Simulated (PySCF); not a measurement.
**Unknown compound**

An unknown has the formula C$_{3}$H$_{5}$NO. Its calculated NMR data are:

1H NMR (400 MHz, computed): δ 3.21 (q, 2H), 1.33 (t, 3H).

13C{1H} NMR (computed): δ 128.9 (C), 42.2 (CH2), 20.7 (CH3).

Theoretical values (PySCF 2.14.0 with density-fitted response routines): geometry from PBE0-D3(BJ)/def2-TZVP, shielding tensors at B97-2/pcSseg-2 (GIAO). One computed conformer, no solvent, fast rotation and ring inversion assumed for equivalent nuclei, relativity neglected.

Referencing at the same level of theory: 1H (σ = 31.64 ppm) and 13C (σ = 185.38 ppm) against TMS.

Q: Which of these isomers gave the spectra?
A. CCN=C=O
B. C1=NCCO1
C. C[C@H](O)C#N

A: A. 

- The formula gives 2 degrees of unsaturation (no ring in the answer).
- 3 carbon signals for 3 carbons: no two carbons are equivalent.
- Carbon types of the structure: 1 × C, 1 × CH2, 1 × CH3, which accounts for all hydrogens.
- δC 128.9: central carbon of a heterocumulene.
- δC 42.2: sp3 CH2 bonded to N; deshielded by the electronegative neighbour.
- δC 20.7: methyl carbon; saturated and bonded to C and H only.
- δH 3.21: hydrogen on an sp3 CH2 bonded to N; its carbon carries N, hence the downfield position.
- δH 1.33: hydrogen on a methyl carbon.

The others: C[C@H](O)C#N has carbons computed at 126.6, 62.1, 26.3, with a different DEPT pattern; C1=NCCO1 would give 3 signals for carbon-bound and other non-exchanging H, not 2.

Shifts are as computed. Against solution values, carbons near 30 ppm lie about +3 ppm off and those near 130 ppm about +7 ppm. Of 1211 compounds with measured shifts, 218 miss one by over three times the rms of a fit or turn the order of signals round; such compounds aren't used in these exercises. Multiplicities follow the n + 1 count of equivalent neighbours, as no J values were calculated; m marks all less simple cases, F and P coupling included.

Time and hardware: 3 timed runs behind this (B97-2/pcSseg-2 NMR shielding; inputs of 10 atoms) needed 16 to 36 s of wall time each, on one thread of various Arm Neoverse and Intel Xeon processors. The hosts were shared with other jobs, which can slow a run.
